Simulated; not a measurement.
LuBrO:
```yaml
crystal:
  lattice:
    - [3.75757, 0.00000, 0.00000]
    - [0.00000, 3.75757, 0.00000]
    - [0.00000, 0.00000, 8.29155]
  atoms:
    - { symbol: Lu, position: [0.00000, 0.50000, 0.36529] }
    - { symbol: Lu, position: [0.50000, 0.00000, 0.63471] }
    - { symbol: Br, position: [0.50000, 0.00000, 0.16734] }
    - { symbol: Br, position: [0.00000, 0.50000, 0.83266] }
    - { symbol: O, position: [0.00000, 0.00000, 0.50000] }
    - { symbol: O, position: [0.50000, 0.50000, 0.50000] }
```

Relaxed with PBE+D3(BJ).

Give the optical modes at the zone centre with their infrared activity from DFPT, DFT-PBE+D3(BJ) with PAW potentials.

Transverse frequencies, without the LO–TO term; a row sums one degenerate level.

| ω (cm⁻¹) | degeneracy | IR ((D/Å)²/amu) | activity | symmetry |
|---|---|---|---|---|
| 59 | 2 | 4.96 | IR | Eu |
| 68 | 2 | 0.00 | IR-inactive | Eg |
| 109 | 2 | 0.00 | IR-inactive | Eg |
| 126 | 1 | 0.00 | IR-inactive | A1g |
| 127 | 1 | 1.20 | IR | A2u |
| 185 | 1 | 0.00 | IR-inactive | A1g |
| 380 | 2 | 51.06 | IR | Eu |
| 386 | 1 | 0.00 | IR-inactive | B1g |
| 523 | 1 | 12.25 | IR | A2u |
| 564 | 2 | 0.00 | IR-inactive | Eg |

How high does the top mode go among those that the LO–TO term moves?

501 cm⁻¹ for q along x, 501 cm⁻¹ for q along y, 577 cm⁻¹ for q along z.

Space group P4/nmm. A phase with this formula and space group has been measured at room temperature (as given in COD 2214421: Acta Crystallographica Section E 63, i156 (2007)). The PBE+D3(BJ) relaxation kept the symmetry of its start; of distortions, only those at the zone centre were tested. Spin–orbit coupling is left out wherever it is not named.

Potentials: the later of the program's two PAW sets.
